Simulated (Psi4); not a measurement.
# PH (SMILES [PH]) at UM06-2X/aug-cc-pVDZ (density fitting with def2-universal-jkfit, sweep point 3)

Aim: the vertical ionisation energy of PH at UM06-2X/aug-cc-pVDZ (density fitting with def2-universal-jkfit, sweep point 3), from 2 runs. Input form: a Python script.

Program for the calculation: Psi4 1.11.

2 further runs of the same task are left out: 2 set aside as unsound or not needed.

## 1. The structure to begin with

PH: 2 atoms, total charge 0, spin state triplet. As SMILES, `[PH]`. Geometry: relaxed at GFN2-xTB.

Bond lengths: P1–H2 1.399 Å.

## 2. The energy at UM06-2X/aug-cc-pVDZ (density fitting with def2-universal-jkfit, sweep point 3)

File calc.py:

```python
import psi4

psi4.set_memory('1600 MB')
psi4.set_num_threads(1)
psi4.core.set_output_file('hp.out', False)

mol = psi4.geometry("""
0 3
P      0.000000     0.000000     0.000000
H      0.000000     0.000000     1.399070
symmetry c1
""")

psi4.set_options({
    'basis': 'aug-cc-pVDZ',
    'reference': 'uks',
    'puream': True,
    'scf_type': 'df',
    'dft_radial_points': 99,
    'dft_spherical_points': 590,
    'df_basis_scf': 'def2-universal-jkfit',
    'maxiter': 150,
})

result = psi4.energy('M06-2X', molecule=mol)
print('E =', round(result, 9))
```

Started as:

```console
python calc.py
```

hp.out:

```text
[...]
  Running in c1 symmetry.
[...]
  Nuclear repulsion =    5.673524669995068
[...]
  Multiplicity = 3
[...]
  Nalpha       = 9
  Nbeta        = 7
[...]
    Number of basis functions: 36
[...]
   @DF-UKS iter   1:  -341.84182178534695   -4.14988e-01   3.05120e-03 DIIS/ADIIS
[...]
   @DF-UKS iter   7:  -341.85093905161835   -2.28185e-08   7.02698e-07 DIIS
[...]
   @S^2 Observed:                2.006345841E+00
[...]
    Orbital Energies [Eh]
    ---------------------
    Alpha Occupied:
       1A    -78.081512     2A     -6.880613     3A     -4.999809
       4A     -4.999809     5A     -4.990394     6A     -0.702632
       7A     -0.405123     8A     -0.302087     9A     -0.302087
    Alpha Virtual:
      10A      0.004052    11A      0.054727    12A      0.066371
      13A      0.066371    14A      0.101530    15A      0.129590
      16A      0.191615    17A      0.191615    18A      0.202416
      19A      0.202416    20A      0.325457    21A      0.416426
      22A      0.416426    23A      0.446872    24A      0.553357
      25A      0.553357    26A      0.591329    27A      0.627945
[...]
  @DF-UKS Final Energy:  -341.85093905161835
   => Energetics <=
    Nuclear Repulsion Energy =              5.6735246699950679
    One-Electron Energy =                -483.4621180454045088
    Two-Electron Energy =                 147.0714327997285693
    DFT Exchange-Correlation Energy =     -11.1337784759375005
    Empirical Dispersion Energy =           0.0000000000000000
    VV10 Nonlocal Energy =                  0.0000000000000000
    Total Energy =                       -341.8509390516183544
[...]
 Multipole Moments:
 ------------------------------------------------------------------------------------
     Multipole            Electronic (a.u.)      Nuclear  (a.u.)        Total (a.u.)
 ------------------------------------------------------------------------------------
 L = 1.  Multiply by 2.5417464519 to convert [e a0] to [Debye]
 Dipole X            :          0.0000000            0.0000000            0.0000000
 Dipole Y            :         -0.0000000            0.0000000           -0.0000000
 Dipole Z            :         -1.1099927            1.3108184            0.2008257
 Magnitude           :                                                    0.2008257
[...]
```

The script printed:

```text
E = -341.850939052
```

Wall time 9 s (1 thread of AMD EPYC 7R43 (Zen 3), shared host); peak memory 0.53 GiB.

## 3. The doublet cation, same level

File job.py:

```python
import psi4

psi4.set_memory('1600 MB')
psi4.set_num_threads(1)
psi4.core.set_output_file('psi4.out', False)

geom = psi4.geometry("""
1 2
P      0.000000     0.000000     0.000000
H      0.000000     0.000000     1.399070
symmetry c1
""")

options = {'basis': 'aug-cc-pVDZ', 'reference': 'uks', 'puream': True, 'scf_type': 'df', 'dft_radial_points': 99, 'dft_spherical_points': 590, 'df_basis_scf': 'def2-universal-jkfit', 'maxiter': 150}
psi4.set_options(options)

result = psi4.energy('m06-2x', molecule=geom)
print('E =', round(result, 9))
```

Started as:

```console
python job.py
```

psi4.out:

```text
[...]
  Running in c1 symmetry.
[...]
  Nuclear repulsion =    5.673524669995068
[...]
  Multiplicity = 2
[...]
  Nalpha       = 8
  Nbeta        = 7
[...]
    Number of basis functions: 36
[...]
   @DF-UKS iter   1:  -341.46544035712833   -3.86061e-02   3.21462e-03 DIIS/ADIIS
[...]
   @DF-UKS iter   7:  -341.47945724841514   -1.89079e-08   7.54790e-07 DIIS
[...]
   @S^2 Observed:                7.531475968E-01
[...]
    Orbital Energies [Eh]
    ---------------------
    Alpha Occupied:
       1A    -78.478504     2A     -7.270307     3A     -5.387969
       4A     -5.385716     5A     -5.376215     6A     -1.020918
       7A     -0.715087     8A     -0.615508
    Alpha Virtual:
       9A     -0.438013    10A     -0.187347    11A     -0.142584
      12A     -0.105598    13A     -0.104866    14A     -0.100141
      15A     -0.058433    16A     -0.055395    17A     -0.044062
      18A     -0.042763    19A     -0.030819    20A      0.108796
      21A      0.184434    22A      0.195502    23A      0.227860
      24A      0.298497    25A      0.306292    26A      0.326078
[...]
  @DF-UKS Final Energy:  -341.47945724841514
   => Energetics <=
    Nuclear Repulsion Energy =              5.6735246699950679
    One-Electron Energy =                -477.6088293299678753
    Two-Electron Energy =                 141.4461660150217881
    DFT Exchange-Correlation Energy =     -10.9903186034641429
    Empirical Dispersion Energy =           0.0000000000000000
    VV10 Nonlocal Energy =                  0.0000000000000000
    Total Energy =                       -341.4794572484151445
[...]
 Multipole Moments:
 ------------------------------------------------------------------------------------
     Multipole            Electronic (a.u.)      Nuclear  (a.u.)        Total (a.u.)
 ------------------------------------------------------------------------------------
 L = 1.  Multiply by 2.5417464519 to convert [e a0] to [Debye]
 Dipole X            :          0.0000000            0.0000000            0.0000000
 Dipole Y            :         -0.0000000            0.0000000           -0.0000000
 Dipole Z            :         -0.9453771            1.3108184            0.3654413
 Magnitude           :                                                    0.3654413
[...]
```

The script printed:

```text
E = -341.479457248
```

It took 12 s on 1 thread of AMD EPYC 7R43 (Zen 3), shared host; peak memory 0.53 GiB.

## 4. Summary of results

Level: UM06-2X/aug-cc-pVDZ (density fitting with def2-universal-jkfit, sweep point 3).

| quantity | value |
| --- | --- |
| triplet PH: total energy | -341.85094 Eh |
| triplet PH: dipole moment | 0.51 D |
| triplet PH: HOMO energy (highest over α and β) | -8.22 eV |
| triplet PH: LUMO energy (lowest over α and β) | -2.53 eV |
| triplet PH: ⟨S²⟩ | 2.006 |
| doublet cation: total energy | -341.47946 Eh |
| doublet cation: HOMO energy (highest over α and β) | -16.75 eV |
| doublet cation: LUMO energy (lowest over α and β) | -11.92 eV |
| doublet cation: ⟨S²⟩ | 0.753 |
| vertical ionisation energy (to the doublet cation) | 10.109 eV |

In words: The vertical ionisation energy comes to 10.11 eV (975 kJ/mol).
